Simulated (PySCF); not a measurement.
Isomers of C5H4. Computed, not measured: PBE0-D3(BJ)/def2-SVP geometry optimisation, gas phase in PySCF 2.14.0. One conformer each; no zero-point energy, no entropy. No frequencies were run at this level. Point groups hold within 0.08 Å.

Question: Rank from lowest to highest electronic energy at this level (kcal/mol).
A. `C#CC1C=C1`
B. `C#CC1=CC1`
C. 1,4-pentadiyne, `C#CCC#C`
D. `C(C=C=C)#C`
E. `C#CC#CC` (1,3-pentadiyne)

Answer: E (0.0), D (6.1), C (15.3), B (19.6), A (24.1).

As drawn, the highest has a three-membered ring and a C=C bond outside aromatic rings, which the lowest lacks.

```json
{"SMILES": "C#CC#CC", "E (Eh)": "-192.43260", "E rel (kcal/mol)": "0.0", "dipole (D)": "1.29", "point group": "C3v", "A, B, C (MHz)": "158024, 2027, 2027"}
{"SMILES": "C#CC=C=C", "E (Eh)": "-192.42294", "E rel (kcal/mol)": "6.1", "dipole (D)": "0.72", "point group": "Cs", "A, B, C (MHz)": "26192, 2590, 2397"}
{"SMILES": "C#CCC#C", "E (Eh)": "-192.40819", "E rel (kcal/mol)": "15.3", "dipole (D)": "0.54", "point group": "C2v", "A, B, C (MHz)": "19267, 2830, 2506"}
{"SMILES": "C#CC1=CC1", "E (Eh)": "-192.40130", "E rel (kcal/mol)": "19.6", "dipole (D)": "0.34", "point group": "Cs", "A, B, C (MHz)": "23824, 3217, 2890"}
{"SMILES": "C#CC1C=C1", "E (Eh)": "-192.39415", "E rel (kcal/mol)": "24.1", "dipole (D)": "1.17", "point group": "Cs", "A, B, C (MHz)": "19942, 3409, 3296"}
```

Question: As an exercise, what shares would exp(−E/RT) give at 2000 K from these electronic energies alone (no entropy, no degeneracies)?

Answer: RT = 3.974 kcal/mol: C#CC#CC 80.1 %, C#CC=C=C 17.4 %, C#CCC#C 1.7 %, C#CC1=CC1 0.6 %, C#CC1C=C1 0.2 %.

Time and hardware: 5 timed runs behind this (PBE0-D3(BJ)/def2-SVP geometry optimisation; inputs of 9 atoms) took 9.5 to 25 s of wall time each (median 15 s), on one thread of various Arm Neoverse processors (where recorded). Some hosts were shared with other jobs, which can slow a run.
